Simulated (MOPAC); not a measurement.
# MNDOD run of C4H6S (SMILES C1=CCSC1)

Aim: the vertical ionisation energy of C4H6S at MNDOD, from 2 runs. 

Program for the calculation: MOPAC 23.2.5.

1 further run of the same task is left out (set aside as unsound or not needed).

### 1 Starting point

The species is C4H6S (11 atoms), meant as a singlet with charge 0. SMILES: `C1=CCSC1`. The shape was relaxed beforehand at MNDOD. This is one conformer, not always the lowest.

Bond lengths: C1–C2 1.352 Å, C2–C3 1.514 Å, C3–S4 1.816 Å, C1–C5 1.514 Å, S4–C5 1.816 Å, C1–H6 1.087 Å, C2–H7 1.087 Å, C3–H8 1.114 Å, C3–H9 1.114 Å, C5–H10 1.114 Å, C5–H11 1.114 Å. Some angles: C1–C2–C3 116.7°, C2–C1–C5 116.7°, C2–C3–S4 105.0°, C3–S4–C5 96.6°, C1–C5–S4 105.0°, C1–C2–H7 124.6°, C3–C2–H7 118.7°, C2–C1–H6 124.6°, C5–C1–H6 118.7°, C2–C3–H8 111.8°.

### 2 Vibrational wavenumbers at MNDOD

Contents of mol.mop:

```
FORCE THERMO MNDOD AUX(PRECISION=6) THREADS=1
C4H6S frequencies

C 0.305547 1 1.023521 1 -0.205336 1
C 0.417912 1 0.330063 1 0.949849 1
C -0.097793 1 -1.093093 1 0.941169 1
S -0.719445 1 -1.358292 1 -0.744042 1
C -0.322870 1 0.297290 1 -1.375425 1
H 0.632477 1 2.051069 1 -0.343669 1
H 0.847609 1 0.723777 1 1.867619 1
H 0.706382 1 -1.825303 1 1.181427 1
H -0.912231 1 -1.241396 1 1.686359 1
H 0.373876 1 0.229287 1 -2.241718 1
H -1.244408 1 0.810600 1 -1.733023 1
```

Started as:

```sh
$ mopac mol.mop
```

mol.out:

```text
MOPAC v23.2.5
MNDOD CALCULATION RESULTS
[...]
           Empirical Formula: C4 H6 S  =    11 atoms
      MOLECULAR POINT GROUP   :   C2v
[...]
 DIPOLE           X         Y         Z       TOTAL
 POINT-CHG.     0.000    -0.405    -0.000     0.405
 HYBRID        -0.000    -1.419    -0.003     1.419
 SUM           -0.000    -1.824    -0.003     1.824
          GRADIENT NORM =   0.13922
[...]
          ZERO POINT ENERGY      59.530 KCAL/MOL
[...]
 FREQUENCY           156.35         C  1 -- C  5         +13.7% (314.9%)      0.0%
[...]
 FREQUENCY           366.85         C  1 -- C  2         +21.7% (135.1%)      0.0%
[...]
 FREQUENCY          3284.98         C  3 -- H  9         +24.7% ( 49.2%)     96.8%
[...]
 FREQUENCY          3285.22         C  5 -- H 10         +24.7% ( 49.2%)     96.9%
[...]
 FREQUENCY          3424.09         C  2 -- H  7         +48.6% ( 70.8%)    100.0%
[...]
 FREQUENCY          3435.79         C  1 -- H  6         +48.1% ( 70.6%)    100.0%
[...]
   TEMP. (K)   PARTITION FUNCTION   H.O.F.    ENTHALPY  HEAT CAPACITY ENTROPY
                                   KCAL/MOL   CAL/MOLE    CAL/K/MOL  CAL/K/MOL
 298.00  VIB.     0.2836D+01                  1098.0240    10.1265     5.7558
         ROT.     0.4556D+05                   888.3052     2.9809    24.2979
         INT.     0.1292D+06                  1986.3293    13.1074    30.0537
         TRA.     0.7732D+27                  1480.5087     4.9681    39.2714
         TOT.                       12.908    3466.8380    18.0756    69.3251
 200.00  VIB.     0.1662D+01                   373.1787     4.9259     2.8752
         ROT.     0.2505D+05                   596.1780     2.9809    23.1091
[...]
           FORCE CONSTANT IN CARTESIAN COORDINATES (Millidynes/A)
    ATOM   CHEMICAL       X               Y               Z
   NUMBER   SYMBOL  FORCE CONSTANT  FORCE CONSTANT  FORCE CONSTANT
      1       C       14.393128       10.338833        2.629001
      2       C       14.392452       10.339509        2.629001
      3       C        8.792941        7.566841        8.303949
      4       S        5.473923        5.461301        0.688250
      5       C        8.792202        7.567579        8.303950
      6       H        2.713924        4.654502        0.399271
      7       H        2.712166        4.656260        0.399272
      8       H        2.506451        0.854365        4.060699
      9       H        2.505505        0.856153        4.059858
     10       H        2.505265        0.854605        4.061647
[...]
 * JOB ENDED NORMALLY *
[...]
```

It took 0.18 s on 1 thread of Arm Neoverse N1, shared host.

### 3 The doublet cation: the energy at MNDOD

Contents of c4h6s.mop:

```
MNDOD DISP CHARGE=1 1SCF UHF AUX(PRECISION=9) THREADS=1
C4H6S energy

C      0.305547 +1     1.023521 +1    -0.205336 +1
C      0.417912 +1     0.330063 +1     0.949849 +1
C     -0.097793 +1    -1.093093 +1     0.941169 +1
S     -0.719445 +1    -1.358292 +1    -0.744042 +1
C     -0.322870 +1     0.297290 +1    -1.375425 +1
H      0.632477 +1     2.051069 +1    -0.343669 +1
H      0.847609 +1     0.723777 +1     1.867619 +1
H      0.706382 +1    -1.825303 +1     1.181427 +1
H     -0.912231 +1    -1.241396 +1     1.686359 +1
H      0.373876 +1     0.229287 +1    -2.241718 +1
H     -1.244408 +1     0.810600 +1    -1.733023 +1
```

Started as:

```sh
$ mopac c4h6s.mop
```

c4h6s.out:

```text
MOPAC v23.2.5
MNDOD CALCULATION RESULTS
[...]
           Empirical Formula: C4 H6 S  =    11 atoms
      MOLECULAR POINT GROUP   :   C2v
[...]
     SCF FIELD WAS ACHIEVED
[...]
                              SUM =        205.45943 KCAL/MOL = FINAL HEAT OF FORMATION
          TOTAL ENERGY            =       -776.28597 EV
          ELECTRONIC ENERGY       =      -2814.79154 EV
          CORE-CORE REPULSION     =       2038.50557 EV
          COSMO AREA              =        118.73 SQUARE ANGSTROMS
          COSMO VOLUME            =        108.26 CUBIC ANGSTROMS
          IONIZATION POTENTIAL    =         14.942586 EV
          ALPHA SOMO LUMO (EV)    =        -14.943 -4.593
          BETA  SOMO LUMO (EV)    =        -14.983 -7.991
          NO. OF ALPHA ELECTRONS  =         14
          NO. OF BETA  ELECTRONS  =         13
          MOLECULAR WEIGHT        =         86.1514         POINT GROUP:  C2v
[...]
                             CARTESIAN COORDINATES
   1    C        0.305547000     1.023521000    -0.205336000
   2    C        0.417912000     0.330063000     0.949849000
   3    C       -0.097793000    -1.093093000     0.941169000
   4    S       -0.719445000    -1.358292000    -0.744042000
   5    C       -0.322870000     0.297290000    -1.375425000
   6    H        0.632477000     2.051069000    -0.343669000
   7    H        0.847609000     0.723777000     1.867619000
   8    H        0.706382000    -1.825303000     1.181427000
   9    H       -0.912231000    -1.241396000     1.686359000
  10    H        0.373876000     0.229287000    -2.241718000
  11    H       -1.244408000     0.810600000    -1.733023000
           Empirical Formula: C4 H6 S  =    11 atoms
[...]
              NET ATOMIC CHARGES AND DIPOLE CONTRIBUTIONS
  ATOM NO.   TYPE          CHARGE      No. of ELECS.   s-Pop       p-Pop       d-Pop
    1          C          -0.080753        4.0808     1.22630     2.85445
    2          C          -0.080812        4.0808     1.22630     2.85451
    3          C          -0.233104        4.2331     1.26341     2.96969
    4          S           0.878361        5.1216     1.76190     3.25989     0.09985
    5          C          -0.233118        4.2331     1.26342     2.96970
    6          H           0.132007        0.8680     0.86799
    7          H           0.132000        0.8680     0.86800
    8          H           0.121374        0.8786     0.87863
    9          H           0.121341        0.8787     0.87866
   10          H           0.121369        0.8786     0.87863
   11          H           0.121335        0.8787     0.87867
 DIPOLE           X         Y         Z       TOTAL
 POINT-CHG.    -1.473    -2.774    -1.522     3.491
 HYBRID         0.532     1.006     0.552     1.265
 SUM           -0.941    -1.769    -0.970     2.226
[...]
                    (S**2)  =    0.764677
[...]
 * JOB ENDED NORMALLY *
[...]
```

Wall time 0.04 s (1 thread of Arm Neoverse N1, shared host).

### 4 Results

Level: MNDOD.

| quantity | value |
| --- | --- |
| run 2, MNDOD: heat of formation | 12.9 kcal/mol |
| run 2, MNDOD: lowest harmonic wavenumber | 156 cm⁻¹ |
| run 2, MNDOD: highest harmonic wavenumber | 3436 cm⁻¹ |
| run 2, MNDOD: zero-point energy | 249.1 kJ/mol |
| doublet cation: total energy | -28.52798 Eh |
| doublet cation: HOMO energy (over α and β) | -14.94 eV |
| doublet cation: LUMO energy (over α and β) | -7.99 eV |
| doublet cation: heat of formation | 205.5 kcal/mol |
| doublet cation: ⟨S²⟩ | 0.765 |
| vertical ionisation energy (to the doublet cation) | 8.350 eV |

What this shows: Removing an electron at fixed nuclei costs 8.35 eV (193 kcal/mol). All 27 modes (run 2, MNDOD) are real, so the shape is a minimum at this level.
